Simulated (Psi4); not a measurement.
# UBHLYP/def2-TZVPPD run of O2F (SMILES [O]OF)

What is the vertical ionisation energy of O2F at UBHLYP/def2-TZVPPD? 

The results are computed with Psi4 1.11.

5 further runs of the same task are left out: 3 that didn't finish, 2 set aside as unsound or not needed.

## (1) Starting point

O2F: 3 atoms, total charge 0, spin state doublet. As SMILES, `[O]OF`. The coordinates come from a PBE0-D4/def2-TZVP relaxation.

Bond lengths: O1–O2 1.181 Å. A long bond or contact: O2–F3 1.573 Å.

## (2) The energy at UBHLYP/def2-TZVPPD

File job.json:

```json
{
  "schema_name": "qcschema_input",
  "schema_version": 1,
  "molecule": {
    "schema_name": "qcschema_molecule",
    "schema_version": 2,
    "symbols": ["O", "O", "F"],
    "geometry": [1.76387036, -0.55830069, 0.91130153, 0.2518438, 0.94083795, 0.24175266, -2.01567637, -0.38253726, -1.15303529],
    "molecular_charge": 0,
    "molecular_multiplicity": 2,
    "fix_symmetry": "c1",
    "fix_com": true,
    "fix_orientation": true
  },
  "driver": "energy",
  "model": {
    "method": "bhhlyp",
    "basis": "def2-TZVPPD"
  },
  "keywords": {
    "reference": "uks",
    "puream": true,
    "e_convergence": 1e-09,
    "d_convergence": 1e-06,
    "scf_type": "pk",
    "dft_radial_points": 99,
    "dft_spherical_points": 590,
    "maxiter": 100,
    "soscf": true,
    "soscf_start_convergence": 0.001,
    "scf_properties": ["LOWDIN_CHARGES", "WIBERG_LOWDIN_INDICES", "QUADRUPOLE"]
  }
}
```

On the command line:

```
$ psi4 --qcschema job.json -n 1 --memory 2200MB
```

stdout:

```text
[...]
  Running in c1 symmetry.
[...]
  Nuclear repulsion =   69.596692193104985
[...]
  Multiplicity = 2
[...]
  Nalpha       = 13
  Nbeta        = 12
[...]
    Number of basis functions: 120
[...]
   @UKS iter   1:  -249.94224438212112   -4.58307e-01   4.32043e-03 DIIS/ADIIS
[...]
   @UKS iter  15:  -250.04674300267564   -1.78488e-10   4.86058e-08 SOKS, nmicro=conv
[...]
   @S^2 Observed:                1.053822116E+00
[...]
    Orbital Energies [Eh]
    ---------------------
    Alpha Occupied:
       1A    -25.324623     2A    -19.949497     3A    -19.882013
       4A     -1.547549     5A     -1.301267     6A     -1.004144
       7A     -0.741940     8A     -0.715405     9A     -0.700110
      10A     -0.523845    11A     -0.508449    12A     -0.451010
      13A     -0.434935
    Alpha Virtual:
      14A     -0.068574    15A      0.055258    16A      0.061115
      17A      0.072555    18A      0.083456    19A      0.127158
      20A      0.132030    21A      0.132308    22A      0.155364
      23A      0.160539    24A      0.196531    25A      0.229789
[...]
  @UKS Final Energy:  -250.04674300267564
   => Energetics <=
    Nuclear Repulsion Energy =             69.5966921931049853
    One-Electron Energy =                -483.6339789210852587
    Two-Electron Energy =                 178.1761986082146905
    DFT Exchange-Correlation Energy =     -14.1856548829100824
    Empirical Dispersion Energy =           0.0000000000000000
    VV10 Nonlocal Energy =                  0.0000000000000000
    Total Energy =                       -250.0467430026756404
[...]
 Multipole Moments:
 ------------------------------------------------------------------------------------
     Multipole            Electronic (a.u.)      Nuclear  (a.u.)        Total (a.u.)
 ------------------------------------------------------------------------------------
 L = 1.  Multiply by 2.5417464519 to convert [e a0] to [Debye]
 Dipole X            :          2.4511959           -2.0153741            0.4358219
 Dipole Y            :          0.5730101           -0.3825373            0.1904728
 Dipole Z            :          1.4139770           -1.1528841            0.2610929
 Magnitude           :                                                    0.5425773
 L = 2.  Multiply by 1.3450342976 to convert [e a0^2] to [Debye ang]
 Quadrupole XX       :        -73.7143801           61.9638726          -11.7505075
 Quadrupole XY       :         -0.9347204            0.9570352            0.0223147
[...]
```

The result, in JSON:

```text
{
 "driver": "energy",
 "model": {
  "method": "bhhlyp",
  "basis": "def2-TZVPPD"
 },
 "success": true,
 "return_result": -250.04674300267564,
 "properties": {
  "calcinfo_nbasis": 120,
  "calcinfo_nmo": 120,
  "calcinfo_nalpha": 13,
  "calcinfo_nbeta": 12,
  "calcinfo_natom": 3,
  "nuclear_repulsion_energy": 69.59669219310499,
  "return_energy": -250.04674300267564,
  "scf_one_electron_energy": -483.63397892108526,
  "scf_two_electron_energy": 178.1761986082147,
  "scf_xc_energy": -14.185654882910082,
  "scf_dipole_moment": [0.43582186786003296, 0.19047283285159655, 0.26109288257346286],
  "scf_total_energy": -250.04674300267564,
  "scf_iterations": 15
 }
}
```

Run time: 85 s. Hardware: 1 thread of Intel Xeon 6975P-C (Granite Rapids), shared host; peak memory 0.74 GiB.

## (3) The singlet cation: energy and forces at BHLYP/def2-TZVPPD

File input.inp:

```
memory 2200 MB

molecule {
  1 1
  O      0.933400    -0.295440     0.482240
  O      0.133270     0.497870     0.127930
  F     -1.066650    -0.202430    -0.610160
  symmetry c1
  no_reorient
  no_com
}

set globals {
  reference rks
  puream true
  e_convergence 1e-09
  d_convergence 1e-08
  scf_type pk
  dft_radial_points 99
  dft_spherical_points 590
}

result, w = gradient('bhhlyp/def2-TZVPPD', return_wfn=True)
oeprop(w, 'QUADRUPOLE', 'LOWDIN_CHARGES', 'DIPOLE')
```

On the command line:

```
$ psi4 input.inp input.out -n 1
```

input.out:

```text
[...]
  Running in c1 symmetry.
[...]
  Nuclear repulsion =   69.596692195353654
[...]
  Multiplicity = 1
[...]
  Nalpha       = 12
  Nbeta        = 12
[...]
    Number of basis functions: 120
[...]
   @RKS iter   1:  -249.28871474098509    1.95222e-01   6.15671e-03 DIIS/ADIIS
[...]
   @RKS iter  15:  -249.54685247561594   -7.38964e-12   5.08357e-09 DIIS
[...]
    Orbital Energies [Eh]
    ---------------------
    Doubly Occupied:
       1A    -25.726533     2A    -20.414368     3A    -20.331879
       4A     -1.941182     5A     -1.685304     6A     -1.359789
       7A     -1.093171     8A     -1.079265     9A     -1.054292
      10A     -0.868970    11A     -0.864857    12A     -0.824038
[...]
  @RKS Final Energy:  -249.54685247561594
   => Energetics <=
    Nuclear Repulsion Energy =             69.5966921953536541
    One-Electron Energy =                -473.7870666014760559
    Two-Electron Energy =                 168.5480275894024658
    DFT Exchange-Correlation Energy =     -13.9045056588960421
    Empirical Dispersion Energy =           0.0000000000000000
    VV10 Nonlocal Energy =                  0.0000000000000000
    Total Energy =                       -249.5468524756159354
[...]
  -Total Gradient:
     Atom            X                  Y                   Z
    ------   -----------------  -----------------  -----------------
       1        0.091667061068    -0.089745146132     0.040716367752
       2       -0.039061027007     0.119686206834    -0.008440799088
       3       -0.052607861166    -0.029943947226    -0.032276891655
[...]
 Multipole Moments:
 ------------------------------------------------------------------------------------
     Multipole            Electronic (a.u.)      Nuclear  (a.u.)        Total (a.u.)
 ------------------------------------------------------------------------------------
 L = 1.  Multiply by 2.5417464519 to convert [e a0] to [Debye]
 Dipole X            :          2.6296950           -2.0153740            0.6143210
 Dipole Y            :          0.5237793           -0.3825373            0.1412421
 Dipole Z            :          1.5069928           -1.1528841            0.3541087
 Magnitude           :                                                    0.7230025
 L = 2.  Multiply by 1.3450342976 to convert [e a0^2] to [Debye ang]
 Quadrupole XX       :        -69.2759227           61.9638728           -7.3120498
 Quadrupole XY       :         -1.0764302            0.9570352           -0.1193950
[...]
```

Run time: 16 s. Hardware: 1 thread of Intel Xeon 6975P-C (Granite Rapids), shared host; peak memory 0.74 GiB.

## (4) Outcome

At UBHLYP/def2-TZVPPD:

```
                                          quantity          value
                         doublet O2F: total energy  -250.04674 Eh
                        doublet O2F: dipole moment         1.38 D
   doublet O2F: HOMO energy (highest over α and β)      -11.84 eV
    doublet O2F: LUMO energy (lowest over α and β)       -2.34 eV
                                 doublet O2F: ⟨S²⟩          1.054
                      singlet cation: total energy  -249.54685 Eh
                       singlet cation: HOMO energy      -22.42 eV
                       singlet cation: LUMO energy      -14.74 eV
                     singlet cation: HOMO–LUMO gap        7.68 eV
          singlet cation: largest force on an atom     6.921 eV/Å
vertical ionisation energy (to the singlet cation)      13.603 eV
```

What this shows: Removing an electron at fixed nuclei costs 13.60 eV (1312 kJ/mol). Only the singlet of the ionised species was computed; a triplet could lie lower. ⟨S²⟩ (doublet O2F) is 1.05 where a pure doublet has 0.75: the reference is spin-contaminated.
